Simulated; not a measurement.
in.yaml

```yaml
crystal:
  periodic: [false, false, false]
  atoms:
    - {symbol: N, position_ang: [0.000005, -0.302572, 0.908543]}
    - {symbol: N, position_ang: [-0.000014, -0.160541, -0.334175]}
    - {symbol: Si, position_ang: [0.000002, -0.160128, -1.936811]}
    - {symbol: H, position_ang: [0.000007, 0.623240, 1.362442]}
basis:
  gaussian: {orbitals: cc-pVDZ}
total_charge: 1
hamiltonian: {xc: r2scan}
correlation: {method: sc_nevpt2, electrons: outside_noble_gas, active_space: {window: {electrons: 2, orbitals: 2}}}
scf: {lower_state_search: light}
```

```sh
$ dft run in.yaml --threads 1 --pin off --events-out ev --progress --plain --max-ram 2393MiB
```

(1) One thing in this input was set wrong on purpose, beside settings that are merely unusual. What is the gravest fault, and what does the program do?

Answers

(1) Active space on a functional. How the run ends: refused.
```
Error: invalid value for `correlation.active_space`: it starts from restricted Hartree–Fock orbitals; set hamiltonian.xc: hf without magnetization.spin_polarized
```

Timing: the run behind this (4 atoms in its input) lasted 0.03 s of wall time on one thread of Arm Neoverse V2. The host was shared, so the time is rough. The program was a development build.
